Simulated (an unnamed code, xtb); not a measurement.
# Redistribution: CF4 + C2H2S → CHF3S + C2HF

Species: CF4 (tetrafluoromethane) `FC(F)(F)F`, singlet; C2H2S `C#CS`, singlet; CHF3S (trifluoromethanethiol) `FC(F)(F)S`, singlet; C2HF `C#CF`, singlet. The partners trade F for SH; both sit on C, so the bond types are kept.

Shapes, held fixed at every level: PBE0-D4/def2-TZVP. Programs: unnamed code, xtb 6.7.1. The zero-point and thermal change to 298 K, harmonic and unscaled (PBE0-D4/def2-TZVP), is -0.1 kJ/mol.

```json
{"level": "GFN1-xTB", "kind": "semi-empirical", "ΔH(298 K) (kJ/mol)": "+41.7", "less CCSD(T)/CBS estimate": "-87.6", "core time (sum over the molecules)": "–"}
{"level": "r2SCAN-D4/def2-TZVPP", "kind": "meta-GGA", "ΔH(298 K) (kJ/mol)": "+129.6", "less CCSD(T)/CBS estimate": "+0.3", "core time (sum over the molecules)": "23 s"}
{"level": "B3LYP-D4/def2-TZVPP", "kind": "global hybrid", "ΔH(298 K) (kJ/mol)": "+122.0", "less CCSD(T)/CBS estimate": "-7.3", "core time (sum over the molecules)": "18 s"}
{"level": "BHLYP-D4/def2-TZVPP", "kind": "global hybrid", "ΔH(298 K) (kJ/mol)": "+132.3", "less CCSD(T)/CBS estimate": "+3.0", "core time (sum over the molecules)": "20 s"}
{"level": "r2SCAN0-D4/def2-TZVPP", "kind": "global hybrid", "ΔH(298 K) (kJ/mol)": "+135.1", "less CCSD(T)/CBS estimate": "+5.8", "core time (sum over the molecules)": "22 s"}
{"level": "wB97M-V/def2-TZVPP", "kind": "range-separated hybrid", "ΔH(298 K) (kJ/mol)": "+123.5", "less CCSD(T)/CBS estimate": "-5.8", "core time (sum over the molecules)": "52 s"}
{"level": "wB97X-V/def2-TZVPP", "kind": "range-separated hybrid", "ΔH(298 K) (kJ/mol)": "+122.6", "less CCSD(T)/CBS estimate": "-6.7", "core time (sum over the molecules)": "43 s"}
{"level": "CCSD(T)/CBS estimate", "kind": "coupled cluster or CI", "ΔH(298 K) (kJ/mol)": "+129.3", "less CCSD(T)/CBS estimate": "0.0", "core time (sum over the molecules)": "7.7 min"}
```

The highest level, CCSD(T)/CBS estimate, gives ΔH(298 K) = +129.3 kJ/mol; the levels span +41.7 to +135.1. GFN1-xTB strays far from the other rows. The column of differences is taken from that level and isn't an error. No measured value is set beside it here. The CBS estimate extrapolates MP2 from def2-TZVPP and def2-QZVPP and adds CCSD(T) − MP2 in the triple-zeta set, cores frozen. Core time is wall time times threads, on shared x86 and Arm servers, and rough.

Timing: wall time on various AMD EPYC and Intel Xeon processors (where recorded). For example: B3LYP-D4/def2-TZVPP single point in the unnamed code (4 runs, 4 to 6 atoms), 1.8 to 2.9 s each on 2 threads; wB97X-V/def2-TZVPP single point in the unnamed code (4 runs, 4 to 6 atoms), 4.8 to 6.5 s each on 2 threads; PBE0-D4/def2-TZVP vibrational analysis in the unnamed code (4 runs, 4 to 6 atoms), 20 to 49 s each on 2 threads. Each time covers all that its run computed. Some hosts were shared with other jobs. The unnamed code was a development build.
